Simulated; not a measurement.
## Match the barriers

Saddle point of C₂H₃Cl₂F, closed shell (C₂H₃Cl₂F (FC(Cl)CCl) → C₂H₂Cl₂ (ClC=CCl) + HF; bonds formed: F1–H8; bonds broken: F1–C2, C5–H8), PBE0-D4/def2-TZVP structure:

```
8
angstrom
F -1.5378 -0.7207 -0.5291
C 0.3446 -0.5919 -0.1584
H 0.5842 -0.8081 -1.1910
Cl 0.5882 -1.8634 0.9243
C 0.1579 0.7206 0.3126
Cl 0.5993 2.0235 -0.7586
H 0.3316 0.9261 1.3612
H -1.0678 0.3141 0.0389
```

Computed with an electronic-structure code (basis: def2-TZVPP, with def2-QZVPP for the basis limit); correlated methods freeze the cores. B3LYP uses VWN-RPA correlation. Extrapolation: Hartree–Fock as exp(−7.88 √X), correlation as X^−2.97. Four methods, as single points on the PBE0-D4 structures, gave these electronic barriers from the start structure: 241.8, 272.4, 296.1, 364.2 kJ/mol.

Q: The methods were, in alphabetical order, B3LYP-D4, BLYP-D4, CCSD(T), HF. Which gave which? (Judge from chemistry; the calculation decides.)

A: By the calculation: BLYP-D4 241.8; B3LYP-D4 272.4; CCSD(T) 296.1; HF 364.2 kJ/mol. For comparison, CCSD(T) at an estimated basis limit (MP2 extrapolated from triple and quadruple zeta, plus CCSD(T) − MP2 in triple zeta) gives 293.0 kJ/mol.

T1 diagnostic: at most 0.019.

For scale, one of the runs: CCSD(T)/def2-TZVPP, 219 basis functions (an equivalent command: `dft run in.yaml --threads 4`). Time: 81 s of wall clock on 4 CPU threads; the host was shared. Peak host memory: 3.4 GiB.
